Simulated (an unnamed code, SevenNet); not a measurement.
For TlInTe₂ (I4/mcm, No. 140), the machine-learned potential SevenNet-0 (trained on PBE and PBE+U data) gives:

* **lattice constant a**: 8.714 Å
* **c axis length**: 7.315 Å

Q: What does r²SCAN+rVV10 in the unnamed code (plane waves, PAW) give for the same quantities?

A: 
- lattice constant a: 8.523 Å (drops by 2.2 %)
- lattice parameter c: 7.221 Å (drops by 1.3 %)

Changes are worked out from the printed values.

Unless a cell is named, each level is at its own relaxed cell (SevenNet-0 34.71, r²SCAN+rVV10 32.78 Å³/atom).

Levels without +SOC leave out spin–orbit coupling, which shifts energies and cells of such heavy elements.

The unnamed code's density-functional and Hartree–Fock values are scalar-relativistic unless marked +SOC, with PAW data made under PBE.

The unnamed code is a program for electronic structure.
